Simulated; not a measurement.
Input for the program: U-wB97X-V/cc-pV(T+d)Z on H3Si (SMILES [SiH3]), 2S+1 = 2, a point of a bond scan (R = 2.002 Å). Files ending in .json are basis or fitting sets from the Basis Set Exchange.

Input:
```yaml
crystal:
  periodic: [false, false, false]
  atoms:
    - {symbol: Si, position_ang: [-0.00039066, 0.00003853, 0.08029000]}
    - {symbol: H, position_ang: [-0.77522184, 1.73899996, -0.53854762]}
    - {symbol: H, position_ang: [1.40562591, -0.14536868, -0.36778657]}
    - {symbol: H, position_ang: [-0.82581695, -1.14332879, -0.37816514]}
basis:
  gaussian:
    orbitals: cc-pV_T+d_Z.json
hamiltonian:
  xc: {name: wB97X-V}
magnetization: {spin_polarized: true, initial_magnetization: 1}
```

Output:

```
WARN dft: RAYON_NUM_THREADS=1 ignored (pool sized by the plan → 1); use --threads N
Functional definition: wB97X-V
integrals: 0.02 GiB planned
497 factors; their error is unknown
integrals: 0.05 GiB planned
115 factors; integrals over basis functions are off by at most 2.0e-5 eV
mean field: 0.28 GiB planned
mean field evaluation 1: about -7922.1111 eV, gradient 4.9e0 eV
mean field evaluation 2: about -7922.3501 eV, gradient 1.6e0 eV
mean field evaluation 4: about -7922.3842 eV, gradient 1.6e-1 eV
mean field evaluation 8: about -7922.4236 eV, gradient 2.4e-2 eV
mean field evaluation 16: about -7922.4236 eV, gradient 4.1e-4 eV
mean field -7922.42363652 eV, -291.1436986306 hartree, gradient 3.9e-5 eV, S^2 0.752029; 0 other end points of the search recorded, 0 dependent functions left out
reference -7922.42363561 eV, -291.1436985970 hartree; 9, 8 occupied and 72, 73 virtual orbitals, 497 factors
Total energy: -7922.42363561 eV, -291.1436985970 hartree
```

The calculation finished and met its thresholds.

Cost: around 2.9 core-seconds (rough).
